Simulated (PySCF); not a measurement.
# C₅H₉P: runs on many settings, part 2 of 2

PySCF 2.14.0. Atoms count from 0. The steps go on from the part before.

### Step 6. J couplings: PBE/pcseg-1

What the job is given:

```
{"job": {"kind": "j", "xc": "PBE", "basis": "pcseg-1", "grid": 3}, "charge": 0, "multiplicity": 1}
C      2.452257    -0.417943     1.263986
C      1.439645    -0.190180     0.658052
P     -0.001134     0.250462    -0.259663
C      0.344251     1.687954    -1.100166
C     -0.504911    -1.469086    -0.838766
C     -1.271790     0.576094     1.007440
H      3.333854    -0.628913     1.796875
H     -0.557566     2.094831    -1.554718
H      1.133473     1.546397    -1.835109
H     -1.454782    -1.393218    -1.369383
H      0.251833    -1.835827    -1.532099
H     -0.600768    -2.169505    -0.011839
H     -1.334271    -0.250106     1.713601
H     -0.999137     1.495234     1.522190
H     -2.235369     0.711798     0.517688
```

With the program's defaults for keys left out, this is: PBE/pcseg-1 indirect spin-spin coupling, non-relativistic, gas phase.

Output:

```text
coarse grid: 12640 points
cycle   1  E = -536.4747661543  dE =  5.801e-01  |g| = 7.579e-01  |ddm| = 4.102e+00
cycle   2  E = -536.1011147426  dE =  3.737e-01  |g| = 1.263e+00  |ddm| = 3.424e+00
cycle   3  E = -536.5917640486  dE = -4.906e-01  |g| = 3.730e-01  |ddm| = 3.042e+00
cycle   4  E = -536.6345516179  dE = -4.279e-02  |g| = 6.187e-02  |ddm| = 5.670e-01
cycle   5  E = -536.6327513066  dE =  1.800e-03  |g| = 1.038e-01  |ddm| = 1.811e-01
cycle   6  E = -536.6355380460  dE = -2.787e-03  |g| = 1.731e-02  |ddm| = 1.042e-01
cycle   7  E = -536.6356181760  dE = -8.013e-05  |g| = 3.262e-03  |ddm| = 2.391e-02
cycle   8  E = -536.6356216292  dE = -3.453e-06  |g| = 8.540e-04  |ddm| = 8.052e-03
final grid: 178048 points
cycle   9  E = -536.6887887213  dE = -2.489e-05  |g| = 1.338e-02  |ddm| = 5.416e-02
cycle  10  E = -536.6887288059  dE =  5.992e-05  |g| = 1.998e-02  |ddm| = 3.702e-02
cycle  11  E = -536.6888336073  dE = -1.048e-04  |g| = 3.183e-03  |ddm| = 2.607e-02
cycle  12  E = -536.6888367105  dE = -3.103e-06  |g| = 5.637e-04  |ddm| = 5.979e-03
cycle  13  E = -536.6888367712  dE = -6.068e-08  |g| = 3.296e-04  |ddm| = 9.121e-04
cycle  14  E = -536.6888367957  dE = -2.448e-08  |g| = 1.387e-04  |ddm| = 3.778e-04
cycle  15  E = -536.6888368009  dE = -5.213e-09  |g| = 1.341e-05  |ddm| = 1.624e-04
cycle  16  E = -536.6888368009  dE = -3.854e-11  |g| = 5.573e-06  |ddm| = 2.735e-05
converged SCF energy = -536.6888368009

Indirect spin-spin couplings (Hz)
  i      j    bonds     total        FC       PSO       DSO        SD
  0 C    1 C    1    165.025   160.837     4.073     0.115         -
  0 C    2 P    2     22.492    22.860    -0.818    -0.142     0.593
  0 C    3 C    3      3.767     4.231    -0.406    -0.059         -
  0 C    4 C    3      1.170     1.165     0.054    -0.049         -
  0 C    5 C    3      1.624     1.666     0.013    -0.054         -
  0 C    6 H    1    222.900   223.957    -1.559     0.502         -
  0 C    7 H    4      2.190     2.453     0.117    -0.381         -
  0 C    8 H    4     -0.400    -0.247    -0.024    -0.128         -
  0 C    9 H    4      1.475     1.596     0.247    -0.368         -
  0 C   10 H    4     -0.185    -0.137     0.062    -0.111         -
  0 C   13 H    4     -0.215    -0.149     0.063    -0.129         -
  0 C   14 H    4      1.369     1.477     0.267    -0.375         -
  1 C    2 P    1    135.427   139.906    -6.341     0.301     1.560
  1 C    3 C    2     15.047    15.115    -0.061    -0.007         -
  1 C    4 C    2     13.212    13.203    -0.024     0.033         -
  1 C    5 C    2      0.141     0.190    -0.061     0.012         -
  1 C    6 H    2     32.889    29.615     4.420    -1.147         -
  1 C    7 H    3     13.907    14.182     0.171    -0.446         -
  1 C    8 H    3     -0.397    -0.433    -0.019     0.054         -
  1 C    9 H    3      7.393     7.594     0.180    -0.381         -
  1 C   10 H    3      0.206     0.098    -0.019     0.128         -
  1 C   11 H    3     -0.630    -0.779    -0.037     0.186         -
  1 C   12 H    3      1.723     1.602    -0.042     0.163         -
  1 C   13 H    3      0.416     0.359    -0.009     0.066         -
  1 C   14 H    3      6.877     7.101     0.186    -0.410         -
  2 P    3 C    1     29.414    47.448   -19.190     0.206     0.950
  2 P    4 C    1      0.260    -1.102    -2.851     0.217     3.996
  2 P    5 C    1     69.897    67.455    -2.761     0.226     4.977
  2 P    6 H    3      7.118     7.452     0.116    -0.575     0.125
  2 P    7 H    2      2.555     5.902    -3.151    -0.196    -0.000
  2 P    8 H    2     -6.629    -3.189    -3.204    -0.216    -0.020
  2 P    9 H    2     -1.207    -1.097    -0.225    -0.050     0.165
  2 P   10 H    2     -4.275    -3.994    -0.365    -0.048     0.132
  2 P   11 H    2    -10.407    -9.911    -0.375    -0.123     0.002
  2 P   12 H    2     -8.768    -8.412    -0.344    -0.116     0.105
  2 P   13 H    2    -10.325    -9.738    -0.549    -0.066     0.027
  2 P   14 H    2     -1.310    -1.843     0.115    -0.082     0.500
  3 C    4 C    2      7.423     7.591    -0.073    -0.095         -
  3 C    5 C    2     12.262    12.551    -0.251    -0.037         -
  3 C    6 H    4     -1.685    -1.420    -0.017    -0.248         -
  3 C    7 H    1    136.033   134.120     1.159     0.754         -
  3 C    8 H    1    140.340   138.549     1.045     0.745         -
  3 C    9 H    3     -0.403    -0.278     0.096    -0.221         -
  3 C   10 H    3     -0.417    -0.314     0.102    -0.206         -
  3 C   11 H    3     -3.065    -2.614     0.070    -0.521         -
  3 C   12 H    3      5.662     6.025     0.142    -0.505         -
  3 C   13 H    3      1.825     1.802    -0.036     0.059         -
  3 C   14 H    3     -0.976    -0.976     0.117    -0.117         -
  4 C    5 C    2      9.080     9.274    -0.193    -0.000         -
  4 C    7 H    3     -2.420    -2.315     0.108    -0.213         -
  4 C    8 H    3     -2.079    -1.997     0.090    -0.172         -
  4 C    9 H    1    130.861   129.127     1.032     0.702         -
  4 C   10 H    1    133.976   132.323     0.952     0.700         -
  4 C   11 H    1    133.279   131.615     0.944     0.721         -
  4 C   12 H    3      0.020    -0.052    -0.024     0.096         -
  4 C   13 H    3      3.779     4.015     0.202    -0.438         -
  4 C   14 H    3     -0.775    -0.773    -0.004     0.001         -
  5 C    6 H    4     -0.948    -0.834     0.124    -0.238         -
  5 C    7 H    3     -0.184    -0.176    -0.001    -0.007         -
  5 C    8 H    3     10.016    10.325     0.187    -0.496         -
  5 C    9 H    3     -0.037    -0.054     0.014     0.004         -
  5 C   10 H    3      5.552     5.774     0.213    -0.435         -
  5 C   11 H    3     -0.222    -0.296     0.007     0.066         -
  5 C   12 H    1    136.493   134.811     0.917     0.765         -
  5 C   13 H    1    138.043   136.491     0.801     0.750         -
  5 C   14 H    1    130.334   128.569     1.009     0.757         -
  6 H    7 H    5     -0.846    -0.245     0.650    -1.251         -
  6 H    8 H    5     -0.293     0.057     0.344    -0.694         -
  6 H    9 H    5     -0.860    -0.337     0.707    -1.230         -
  6 H   10 H    5     -0.299     0.002     0.360    -0.661         -
  6 H   11 H    5     -0.428    -0.145     0.320    -0.603         -
  6 H   12 H    5     -0.238     0.052     0.325    -0.616         -
  6 H   13 H    5     -0.255     0.067     0.367    -0.688         -
  6 H   14 H    5     -0.764    -0.232     0.707    -1.239         -
  7 H    8 H    2     -7.330    -7.285     2.486    -2.531         -
  7 H   10 H    4     -0.380     0.077     0.436    -0.893         -
  7 H   11 H    4     -1.533    -0.732     0.735    -1.536         -
  7 H   12 H    4     -0.601     0.111     0.858    -1.571         -
  7 H   14 H    4      0.231    -0.067    -0.469     0.767         -
  8 H    9 H    4     -0.312     0.080     0.365    -0.758         -
  8 H   11 H    4     -1.381    -0.620     0.726    -1.487         -
  8 H   12 H    4      2.481     3.454     0.971    -1.945         -
  8 H   13 H    4     -0.843    -0.192     0.773    -1.423         -
  8 H   14 H    4     -1.362    -0.629     0.826    -1.559         -
  9 H   10 H    2    -10.872   -10.687     2.199    -2.383         -
  9 H   11 H    2     -9.772    -9.535     2.217    -2.454         -
  9 H   13 H    4     -0.676    -0.070     0.870    -1.476         -
  9 H   14 H    4      0.469     0.070    -0.551     0.950         -
 10 H   11 H    2    -10.348   -10.138     2.184    -2.395         -
 10 H   12 H    4     -0.517    -0.001     0.780    -1.297         -
 10 H   13 H    4      2.327     3.218     0.993    -1.885         -
 10 H   14 H    4     -0.674    -0.060     0.825    -1.439         -
 11 H   12 H    4      0.966     0.325    -0.895     1.536         -
 11 H   13 H    4     -0.263     0.254     0.793    -1.310         -
 12 H   13 H    2     -9.929    -9.657     2.176    -2.447         -
 12 H   14 H    2    -10.525   -10.334     2.197    -2.388         -
 13 H   14 H    2    -10.848   -10.647     2.170    -2.370         -
```

Run time: 20 s. Hardware: 1 thread of Arm Neoverse V2, shared host.

The basis is not made for couplings: without tight functions at the nuclei these values are rough.

A choice of the couplings up to four bonds, sorted by the number of bonds, with means over like pairs; isotopes 13C, 1H, 31P:

```
  pair  bonds  J (Hz)  Fermi contact (Hz)
 C0–H6      1   222.9               224.0
 C0–C1      1   165.0               160.8
 C3–H7      1   138.2               136.3
 C1–P2      1   135.4               139.9
 C4–H9      1   133.8               132.2
 P2–C4      1    35.1                33.2
 P2–C3      1    29.4                47.4
 C1–H6      2    32.9                29.6
 C0–P2      2    22.5                22.9
 C1–C3      2    15.0                15.1
H9–H10      2   -10.4               -10.2
 C3–C4      2     9.8                10.1
 C4–C5      2     9.1                 9.3
 H7–H8      2    -7.3                -7.3
 C1–C4      2     6.7                 6.7
 P2–H9      2    -6.0                -5.8
 P2–H6      3     7.1                 7.5
 C1–H7      3     6.8                 6.9
 C0–C3      3     3.8                 4.2
 C1–H9      3     2.7                 2.7
 C0–C4      3     1.4                 1.4
C4–H12      3     1.4                 1.4
 C4–H7      3     1.3                 1.5
 C3–H6      4    -1.7                -1.4
```

Means hide unlike values in this fixed geometry: P2–C4 from 0.3 to 69.9 Hz; C1–C4 from 0.1 to 13.2 Hz; P2–H9 from -10.4 to -1.2 Hz. They hold only if the pairs exchange fast.

The spin-dipole term was solved for some atoms only; pairs without it lack that part.

Shifts (PBE0/pcSseg-1, unscaled) and these couplings together give the proton spectrum at 400 MHz below.

¹H NMR δ 2.20 (d, J = 7.1 Hz, 1H), 1.54 (d, J = 6.0 Hz, 6H), 0.01 (d, J = 2.0 Hz, 2H). The letters are first-order; like nuclei with unlike couplings give more lines.

### Step 7. Side by side: NMR shifts

Shifts (ppm), means over like atoms, with basis size and wall time:

```
                        run     C0    C1    C4    C3    H6    H9     H7  functions  time
              PBE0/pcSseg-1   95.4  86.8  26.6   2.1  2.20  1.54   0.01        154  13 s
BHandHLYP/pcSseg-1 in water  100.6  87.3  26.1  -4.7  2.83  1.72  -0.40        154  13 s
```

### Step 8. Run by run: electronic excitations

Excitations and ground-state properties, with basis size and wall time:

```
           run  lowest singlet (eV)  brightest (eV)      f  gap (eV)  α (Å³)  μ (D)  functions  time
PBE0/def2-SVPD                 3.97            4.76  0.056      5.15   13.14   3.17        196  20 s
BLYP/def2-SVPD                 3.25            3.98  0.040      3.14   13.76   2.98        196  36 s
```

### Step 9. Summary of results

The summary covers parts 1 to 2.

| quantity | value |
| --- | --- |
| ¹³C shifts against TMS (PBE0/pcSseg-1, means over atoms taken as alike) | 95.4, 86.8, 26.6, 2.1 ppm |
| ¹H shifts against TMS (PBE0/pcSseg-1, means over atoms taken as alike) | 2.20, 1.54, 0.01 ppm |
| ³¹P shifts against H3PO4 (PBE0/pcSseg-1) | -35.5 ppm |
| lowest singlet (PBE0/def2-SVPD) | 3.97 eV (313 nm), f = 0.014 |
| brightest single state of those computed | state 3, 4.76 eV, f = 0.056 |
| lowest triplet | 3.61 eV |
| largest coupling of the table (PBE/pcseg-1) | ¹J(C,H) C0–H6, 222.9 Hz |
| range of the shift of C3 | -4.7 to 2.1 ppm |
| range of the lowest singlet | 3.25 to 3.97 eV |

What this shows: Single values in the summary come from the first sound run of each kind (PBE0/pcSseg-1; PBE0/def2-SVPD; PBE/pcseg-1), which need not be the best level. At PBE0/pcSseg-1: Shielding is most anisotropic at C1 (span 300 ppm, paramagnetic term -171 ppm). The lowest singlet, at 3.97 eV, is HOMO→LUMO 0.95 and is weak; of the 6 states computed, the strongest absorption comes from state 3 at 4.76 eV (the last state computed absorbs too, and its partners may lie past the list). The lowest triplet lies 0.35 eV below the lowest singlet (triplets in Tamm-Dancoff, singlets in full TDDFT). In the run at PBE/pcseg-1, the largest coupling of the table is C0–H6, 222.9 Hz, of which the Fermi-contact term gives 224.0 Hz. Among the atoms with a shift in every run: In ppm, C3 moves most: its shift spreads over 6.9 ppm, from -4.7 (BHandHLYP/pcSseg-1 in water) to 2.1 (PBE0/pcSseg-1). Each shift counts from a reference computed in the same medium, and that reference moves with the solvent too, so shifts and shieldings show the solvent's effect differently. The lowest singlet runs from 3.25 eV (BLYP/def2-SVPD) to 3.97 eV (PBE0/def2-SVPD), while the orbital gap spans 3.14 to 5.15 eV. The lowest state need not be the same one in every run. The runs solved for a few states only, so the brightest column depends on that window. Couplings from bases without tight functions are rough.
